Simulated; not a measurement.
Results of PBEsol (PAW) for pyrite RuS₂.

Settings: plane-wave cutoff 520 eV, 6×6×6 k mesh, no spin polarisation, scalar-relativistic PAW data made under PBE.

Cell (relaxed at this level):

```
CELL_PARAMETERS angstrom
      5.58031     0.00000     0.00000
      0.00000     5.58031     0.00000
      0.00000     0.00000     5.58031
ATOMIC_POSITIONS crystal
  Ru 0.00000 0.50000 0.50000
  Ru 0.50000 0.00000 0.50000
  Ru 0.00000 0.00000 0.00000
  Ru 0.50000 0.50000 0.00000
  S  0.61370 0.88630 0.11370
  S  0.11370 0.61370 0.88630
  S  0.61370 0.61370 0.61370
  S  0.38630 0.38630 0.38630
  S  0.88630 0.11370 0.61370
  S  0.88630 0.38630 0.11370
  S  0.11370 0.88630 0.38630
  S  0.38630 0.11370 0.88630
```

Q: Estimate the Poisson ratio, elastic constant C11, Voigt–Reuss–Hill bulk modulus, elastic constant C12 and elastic constant C44 that the calculation returns.

A: 
Poisson ratio: 0.226
elastic constant C11: 449 GPa
Voigt–Reuss–Hill bulk modulus: 198 GPa
elastic constant C12: 71.9 GPa
elastic constant C44: 105 GPa

Elastic constants are with the ions relaxed.

The computed numbers hold no vibrational or temperature effects.

Computing time: about 50 core-minutes (a rough figure).
